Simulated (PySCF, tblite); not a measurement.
Isomers of C5H9P, one GFN2-xTB conformer each. Single-point energies are computed at PBE0/pcSseg-1 (PySCF, gas phase, no added dispersion term), electronic only.

```
      SMILES  GFN2-xTB relative energy (kcal/mol)
C=C(C)/P=C/C                                 32.6
   CC1=CCPC1                                  0.0
   C#CPC(C)C                                 39.6
  C=CC/P=C\C                                 36.8
 CCC1=C(C)P1                                 34.5
  C=C/P=C/CC                                 35.0
   C=CC1CPC1                                 20.8
C#CP(=C)(C)C                                 77.5
   CC1=CCCP1                                  2.2
    C=CCPC=C                                 39.0
```

Conformers: `[CH2:1]=[C:2]([CH3:3])/[P:4]=[CH:5]/[CH3:6]` with C1–C2–P4–C5 180°; `[CH3:1][C:2]1=[CH:3][CH2:4][PH:5][CH2:6]1` with C2–C3–C4–P5 -16°, C3–C4–P5–C6 20°, C4–P5–C6–C2 -20°, C1–C2–C6–P5 -166°; `[CH:1]#[C:2][PH:3][CH:4]([CH3:5])[CH3:6]` with C2–P3–C4–C5 -50°; `[CH2:1]=[CH:2][CH2:3]/[P:4]=[CH:5]\[CH3:6]` with C1–C2–C3–P4 112°, C2–C3–P4–C5 179°; `[CH3:1][CH2:2][C:3]1=[C:4]([CH3:5])[PH:6]1` with C1–C2–C3–C4 1°; `[CH2:1]=[CH:2]/[P:3]=[CH:4]/[CH2:5][CH3:6]` with C1–C2–P3–C4 180°, P3–C4–C5–C6 120°; `[CH2:1]=[CH:2][CH:3]1[CH2:4][PH:5][CH2:6]1` with C1–C2–C3–C4 -126°, C2–C3–C4–P5 -142°, C3–C4–P5–C6 17°, C4–P5–C6–C3 -17°, C2–C3–C6–P5 142°; `[CH3:1][C:2]1=[CH:3][CH2:4][CH2:5][PH:6]1` with C2–C3–C4–C5 18°, C3–C4–C5–P6 -25°, C4–C5–P6–C2 21°, C1–C2–P6–C5 168°; `[CH2:1]=[CH:2][CH2:3][PH:4][CH:5]=[CH2:6]` with C1–C2–C3–P4 112°, C2–C3–P4–C5 -168°, C3–P4–C5–C6 118°.

Q: What does PBE0/pcSseg-1 give for the same structures?

A: 
```csv
SMILES,PBE0/pcSseg-1 E (Eh),PBE0/pcSseg-1 (kcal/mol),GFN2-xTB (kcal/mol),point group
CC1=CCPC1,-536.87633,0.0,0.0,C1
CC1=CCCP1,-536.87371,1.6,2.2,C1
C=C(C)/P=C/C,-536.84099,22.2,32.6,Cs
C=CC1CPC1,-536.84001,22.8,20.8,Cs
C=C/P=C/CC,-536.83698,24.7,35.0,C1
C=CC/P=C\C,-536.83169,28.0,36.8,C1
CCC1=C(C)P1,-536.82827,30.2,34.5,–
C=CCPC=C,-536.82759,30.6,39.0,C1
C#CPC(C)C,-536.81405,39.1,39.6,C1
C#CP(=C)(C)C,-536.75851,73.9,77.5,–
```

Both levels put the same isomer lowest; measured from each level's own lowest isomer, the values differ by up to 10.4 kcal/mol (C=C(C)/P=C/C: 32.6 against 22.2). As drawn, the lowest has a C=C bond outside aromatic rings, which the highest lacks; the highest has a C≡C bond, which the lowest lacks. Neighbours under 2.5 kcal/mol apart (CC1=CCPC1 and CC1=CCCP1; C=C(C)/P=C/C and C=CC1CPC1; C=CC1CPC1 and C=C/P=C/CC; C=CC/P=C\C and CCC1=C(C)P1; others) can change places with a better method, another conformer or zero-point energy.

Q: Which frontier levels, dipoles and rotational constants go with these structures?

A: 
```tsv
SMILES	HOMO (eV, PBE0/pcSseg-1)	LUMO (eV)	dipole (D)	A, B, C (MHz)
CC1=CCPC1	-6.74	0.45	1.50	5710, 2251, 1710
CC1=CCCP1	-6.58	0.22	1.33	4381, 2814, 1817
C=C(C)/P=C/C	-6.64	-1.46	1.49	6363, 1668, 1343
C=CC1CPC1	-6.80	-0.15	1.22	8647, 1579, 1449
C=C/P=C/CC	-6.69	-1.56	1.19	10766, 1160, 1108
C=CC/P=C\C	-6.99	-1.28	1.81	6775, 1387, 1223
CCC1=C(C)P1	-6.30	0.45	2.22	3901, 2075, 1404
C=CCPC=C	-6.69	-0.23	1.11	7445, 1291, 1234
C#CPC(C)C	-6.94	-0.01	1.39	5256, 1847, 1469
C#CP(=C)(C)C	-5.33	-0.12	3.12	3409, 2297, 2090
```

Q: What happens when harmonic zero-point energies from GFN2-xTB frequencies are added?

A: 
```json
{"SMILES": "CC1=CCPC1", "ZPE (kcal/mol)": "77.1", "electronic (kcal/mol)": "0.0", "with ZPE (kcal/mol)": "0.0"}
{"SMILES": "CC1=CCCP1", "ZPE (kcal/mol)": "77.3", "electronic (kcal/mol)": "1.6", "with ZPE (kcal/mol)": "1.8"}
{"SMILES": "C=C(C)/P=C/C", "ZPE (kcal/mol)": "76.9", "electronic (kcal/mol)": "22.2", "with ZPE (kcal/mol)": "22.0"}
{"SMILES": "C=CC1CPC1", "ZPE (kcal/mol)": "77.0", "electronic (kcal/mol)": "22.8", "with ZPE (kcal/mol)": "22.7"}
{"SMILES": "C=C/P=C/CC", "ZPE (kcal/mol)": "77.1", "electronic (kcal/mol)": "24.7", "with ZPE (kcal/mol)": "24.7"}
{"SMILES": "C=CC/P=C\\C", "ZPE (kcal/mol)": "76.7", "electronic (kcal/mol)": "28.0", "with ZPE (kcal/mol)": "27.6"}
{"SMILES": "CCC1=C(C)P1", "ZPE (kcal/mol)": "76.1", "electronic (kcal/mol)": "30.2", "with ZPE (kcal/mol)": "29.2"}
{"SMILES": "C=CCPC=C", "ZPE (kcal/mol)": "74.9", "electronic (kcal/mol)": "30.6", "with ZPE (kcal/mol)": "28.4"}
{"SMILES": "C#CPC(C)C", "ZPE (kcal/mol)": "75.5", "electronic (kcal/mol)": "39.1", "with ZPE (kcal/mol)": "37.5"}
{"SMILES": "C#CP(=C)(C)C", "ZPE (kcal/mol)": "72.6", "electronic (kcal/mol)": "73.9", "with ZPE (kcal/mol)": "69.4"}
```

The zero-point energies span 4.7 kcal/mol. The lowest isomer stays, but the order above it changes.

Wall time of the runs with 15 atoms in the input, where recorded: PBE0/pcSseg-1 NMR shielding in PySCF (10 runs), 16 to 46 s each. They ran on one thread of various Arm Neoverse and Intel Xeon processors (where recorded). Each time covers all that its run computed. Some hosts were shared, so the times are rough.
